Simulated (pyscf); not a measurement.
PySCF, gas phase, ωB97X-D3(BJ)/def2-SVP geometries.

Task: List the bond dissociation enthalpies at 298 K of H₃C–SiH(CH₃)–Cl from ωB97M-D3(BJ)/def2-TZVP, from the weakest bond up.

Result: C–Si to CH₃• + H₃C–SiH•–Cl: 93.4 kcal/mol; H–Si to H₃C–Si•(CH₃)–Cl + H•: 94.1 kcal/mol; C–H to •H₂C–SiH(CH₃)–Cl + H•: 101.6 kcal/mol; Cl–Si to H₃C–SiH•–CH₃ + Cl•: 116.9 kcal/mol. Ring and multiple bonds, and those that leave no two simple radicals, are not listed. •H₂C–SiH(CH₃)–Cl lies 10.1 kcal/mol over its isomer H₃C–Si•(CH₃)–Cl (electronic energy, ωB97M-D3(BJ)/def2-TZVP). Other isomers of H₃C–SiH•–Cl, H₃C–SiH•–CH₃, H₃C–Si•(CH₃)–Cl were not searched in full and may lie lower. Left out: the spin-orbit lowering of Cl.
